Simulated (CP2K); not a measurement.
# PH3 (SMILES P) at HF-D4/ccGRB-Q (core potential, admm exchange PBEX, admm type ADMM2, ngrids 4)

Aim: the vertical singlet–triplet gap of PH3 at HF-D4/ccGRB-Q (core potential, admm exchange PBEX, admm type ADMM2, ngrids 4), from 2 runs. 

Program for the calculation: CP2K 2026.2.

### Step 1. The structure to begin with

The species is PH3 (4 atoms), meant as a singlet with charge 0. SMILES: `P`. The shape is that of a PBE0-D4/def2-TZVP optimisation.

Bond lengths: P1–H2 1.420 Å, P1–H3 1.420 Å, P1–H4 1.420 Å. Angles: H2–P1–H3 93.1°, H2–P1–H4 93.1°, H3–P1–H4 93.1°.

### Step 2. The energy at HF-D4/ccGRB-Q (core potential, admm exchange PBEX, admm type ADMM2, ngrids 4)

molecule.xyz reads:

```xyz
4

P      0.346000    -0.326500    -0.332800
H      0.630900    -0.034000     1.027000
H     -1.005500    -0.663000    -0.057200
H      0.028700     1.023500    -0.636900
```

mol.inp reads:

```
&FORCE_EVAL
  METHOD QS
  &DFT
    BASIS_SET_FILE_NAME BASIS_ccGRB_UZH
    BASIS_SET_FILE_NAME BASIS_ADMM_UZH
    POTENTIAL_FILE_NAME POTENTIAL_UZH
    CHARGE 0
    MULTIPLICITY 1
    &QS
      METHOD GAPW_XC
      EPS_DEFAULT 1.0E-10
    &END QS
    &MGRID
      CUTOFF 280
      REL_CUTOFF 40
      NGRIDS 4
    &END MGRID
    &POISSON
      PERIODIC NONE
      POISSON_SOLVER WAVELET
    &END POISSON
    &SCF
      SCF_GUESS ATOMIC
      EPS_SCF 5.0E-07
      MAX_SCF 80
      ADDED_MOS 3
      &DIAGONALIZATION
        ALGORITHM STANDARD
      &END DIAGONALIZATION
      &MIXING
        METHOD DIRECT_P_MIXING
        ALPHA 0.4
      &END MIXING
    &END SCF
    &XC
      &XC_FUNCTIONAL NONE
      &END XC_FUNCTIONAL
      &HF
        FRACTION 1
        &SCREENING
          EPS_SCHWARZ 1.0E-09
          SCREEN_ON_INITIAL_P F
        &END SCREENING
        &INTERACTION_POTENTIAL
          POTENTIAL_TYPE COULOMB
        &END INTERACTION_POTENTIAL
        &MEMORY
          MAX_MEMORY 1050
        &END MEMORY
      &END HF
      &VDW_POTENTIAL
        POTENTIAL_TYPE PAIR_POTENTIAL
        &PAIR_POTENTIAL
          TYPE DFTD4
          REFERENCE_FUNCTIONAL HF
        &END PAIR_POTENTIAL
      &END VDW_POTENTIAL
    &END XC
    &AUXILIARY_DENSITY_MATRIX_METHOD
      ADMM_TYPE ADMM2
      EXCH_CORRECTION_FUNC PBEX
    &END AUXILIARY_DENSITY_MATRIX_METHOD
    &PRINT
      &MOMENTS
        PERIODIC F
        REFERENCE COM
        MAX_MOMENT 1
      &END MOMENTS
      &MO ON
        ENERGIES T
        OCCUPATION_NUMBERS T
        NDIGITS 6
        &EACH
          QS_SCF 0
        &END EACH
        ADD_LAST NUMERIC
      &END MO
      &HIRSHFELD OFF
      &END HIRSHFELD
    &END PRINT
  &END DFT
  &SUBSYS
    &CELL
      ABC [angstrom] 8.7 8.7 8.7
      PERIODIC NONE
    &END CELL
    &TOPOLOGY
      COORD_FILE_NAME molecule.xyz
      COORD_FILE_FORMAT XYZ
      &CENTER_COORDINATES
      &END CENTER_COORDINATES
    &END TOPOLOGY
    &KIND P
      BASIS_SET ORB ccGRB-Q-q5
      BASIS_SET AUX_FIT admm-dz-q5
      POTENTIAL GTH-PBE0-q5
    &END KIND
    &KIND H
      BASIS_SET ORB ccGRB-Q-q1
      BASIS_SET AUX_FIT admm-dz-q1
      POTENTIAL GTH-PBE0-q1
    &END KIND
  &END SUBSYS
&END FORCE_EVAL

&GLOBAL
  PROJECT mol
  RUN_TYPE ENERGY
  PRINT_LEVEL MEDIUM
&END GLOBAL
```

Launch:

```
$ OMP_NUM_THREADS=1 cp2k.psmp mol.inp > mol.out
```

Standard output (excerpt; [...] marks lines left out):

```text
CP2K| version string:                                       CP2K version 2026.2
[...]
 GLOBAL| Method name                                                        CP2K
[...]
 GLOBAL| Run type                                                         ENERGY
[...]
 DFT| Spin restricted Kohn-Sham (RKS) calculation                            RKS
 DFT| Multiplicity                                                             1
[...]
 DFT| Charge                                                                   0
[...]
 QS| Method:                                                             GAPW_XC
[...]
 QS| Density cutoff [a.u.]:                                                140.0
[...]
 QS| Relative density cutoff [a.u.]:                                        20.0
[...]
                             - Atoms:                                          4
[...]
                             - Spherical basis functions:                    144
[...]
 Number of electrons:                                                          8
[...]
     1 P_Mix/Diag. 0.40E+00    1.3     0.47387566        -7.8629966651 -7.86E+00
[...]
    15 DIIS/Diag.  0.83E-07    1.1     0.00000013        -8.1156923318 -5.33E-13
  *** SCF run converged in    15 steps ***
[...]
  Overlap energy of the core charge distribution:               0.00000002605379
  Self energy of the core charge distribution:                -21.35055622929858
  Core Hamiltonian energy:                                      4.91975656468342
  Hartree energy:                                              10.74761294427080
  Exchange-correlation energy:                                 -0.00123002510458
  Hartree-Fock Exchange energy:                                -2.41094504692714
  Dispersion energy:                                           -0.00483205870862
[...]
                     Mulliken Population Analysis
 #  Atom  Element  Kind  Atomic population                           Net charge
       1     P        1          5.327196                             -0.327196
       2     H        2          0.890983                              0.109017
       3     H        2          0.891029                              0.108971
       4     H        2          0.890792                              0.109208
 # Total charge                              8.000000                  0.000000
[...]
  Dipole moment [Debye]
    X= -0.3425540E+00 Y=  0.3233334E+00 Z=  0.3292965E+00  Total=      0.5747381
 ENERGY| Total FORCE_EVAL ( QS ) energy [hartree]             -8.115692331756065
[...]
```

Run time: 18 s. Hardware: 1 thread of Arm Neoverse V2, shared host; peak memory 0.46 GiB.

### Step 3. The triplet at the same level

molecule.xyz is that of step 2.

molecule.inp reads:

```
&global
  project molecule
  run_type ENERGY
  print_level MEDIUM
&end global

&force_eval
  method Quickstep
  &dft
    basis_set_file_name BASIS_ccGRB_UZH
    basis_set_file_name BASIS_ADMM_UZH
    potential_file_name POTENTIAL_UZH
    charge 0
    multiplicity 3
    lsd T
    # Quickstep
    &qs
      method GAPW_XC
      eps_default 1.0E-10
    &end qs
    &mgrid
      cutoff 280
      rel_cutoff 40
      ngrids 4
    &end mgrid
    # isolated system
    &poisson
      periodic NONE
      poisson_solver WAVELET
    &end poisson
    &scf
      scf_guess ATOMIC
      eps_scf 5.0E-07
      max_scf 60
      added_mos 3
      &diagonalization
        algorithm STANDARD
      &end diagonalization
      &mixing
        method DIRECT_P_MIXING
        alpha 0.4
      &end mixing
    &end scf
    &xc
      &xc_functional NONE
      &end xc_functional
      # exact exchange
      &hf
        fraction 1
        &screening
          eps_schwarz 1.0E-09
          screen_on_initial_p F
        &end screening
        &interaction_potential
          potential_type COULOMB
        &end interaction_potential
        &memory
          max_memory 1050
        &end memory
      &end hf
      &vdw_potential
        potential_type PAIR_POTENTIAL
        &pair_potential
          type DFTD4
          reference_functional HF
        &end pair_potential
      &end vdw_potential
    &end xc
    &auxiliary_density_matrix_method
      admm_type ADMM2
      exch_correction_func PBEX
    &end auxiliary_density_matrix_method
    &print
      &moments
        periodic F
        reference COM
        max_moment 1
      &end moments
      &mo ON
        energies T
        occupation_numbers T
        ndigits 6
        &each
          qs_scf 0
        &end each
        add_last NUMERIC
      &end mo
      &hirshfeld OFF
      &end hirshfeld
    &end print
  &end dft
  # atoms, cell and kinds
  &subsys
    &cell
      abc [angstrom] 8.7 8.7 8.7
      periodic NONE
    &end cell
    &topology
      coord_file_name molecule.xyz
      coord_file_format XYZ
      &center_coordinates
      &end center_coordinates
    &end topology
    &kind P
      basis_set ORB ccGRB-Q-q5
      basis_set AUX_FIT admm-dz-q5
      potential GTH-PBE0-q5
    &end kind
    &kind H
      basis_set ORB ccGRB-Q-q1
      basis_set AUX_FIT admm-dz-q1
      potential GTH-PBE0-q1
    &end kind
  &end subsys
&end force_eval
```

Launch:

```
$ OMP_NUM_THREADS=1 cp2k.psmp -i molecule.inp > molecule.out 2>&1
```

Standard output (excerpt; [...] marks lines left out):

```text
CP2K| version string:                                       CP2K version 2026.2
[...]
 GLOBAL| Method name                                                        CP2K
[...]
 GLOBAL| Run type                                                         ENERGY
[...]
 DFT| Spin unrestricted (spin-polarized) Kohn-Sham calculation               UKS
 DFT| Multiplicity                                                             3
[...]
 DFT| Charge                                                                   0
[...]
 QS| Method:                                                             GAPW_XC
[...]
 QS| Density cutoff [a.u.]:                                                140.0
[...]
 QS| Relative density cutoff [a.u.]:                                        20.0
[...]
                             - Atoms:                                          4
[...]
                             - Spherical basis functions:                    144
[...]
 Number of electrons:                                                          5
[...]
     1 P_Mix/Diag. 0.40E+00    1.8     1.03480664        -7.4533855764 -7.45E+00
[...]
    46 DIIS/Diag.  0.12E-06    2.0     0.00000029        -7.9089198946 -7.11E-14
  *** SCF run converged in    46 steps ***
[...]
  Overlap energy of the core charge distribution:               0.00000002605379
  Self energy of the core charge distribution:                -21.35055622929858
  Core Hamiltonian energy:                                      5.06793157003231
  Hartree energy:                                              10.82859996056883
  Exchange-correlation energy:                                 -0.02619427935777
  Hartree-Fock Exchange energy:                                -2.40649326817482
  Dispersion energy:                                           -0.00483205870862
[...]
  Ideal and single determinant S**2 :                    2.000000       2.016185
[...]
  Dipole moment [Debye]
    X=  0.3709406E-02 Y= -0.2019316E+00 Z= -0.5826447E+00  Total=      0.6166563
 ENERGY| Total FORCE_EVAL ( QS ) energy [hartree]             -7.908919894632158
[...]
```

Run time: 92 s. Hardware: 1 thread of Arm Neoverse V2, shared host; peak memory 0.59 GiB.

### Step 4. What came out

At HF-D4/ccGRB-Q (core potential, admm exchange PBEX, admm type ADMM2, ngrids 4):

```
                                        quantity          value
                           singlet: total energy    -8.11569 Eh
                          singlet: dipole moment         0.57 D
                            singlet: HOMO energy      -10.89 eV
                            singlet: LUMO energy        3.47 eV
                          singlet: HOMO–LUMO gap       14.36 eV
                      singlet: dispersion energy  -12.69 kJ/mol
                           triplet: total energy    -7.90892 Eh
                          triplet: dipole moment         0.62 D
     triplet: HOMO energy (highest over α and β)       -4.29 eV
      triplet: LUMO energy (lowest over α and β)       -1.12 eV
                      triplet: dispersion energy  -12.69 kJ/mol
                                   triplet: ⟨S²⟩          2.016
vertical energy of the triplet above the singlet       5.627 eV
```

What this shows: At this shape the triplet lies 5.63 eV (543 kJ/mol) above the singlet.
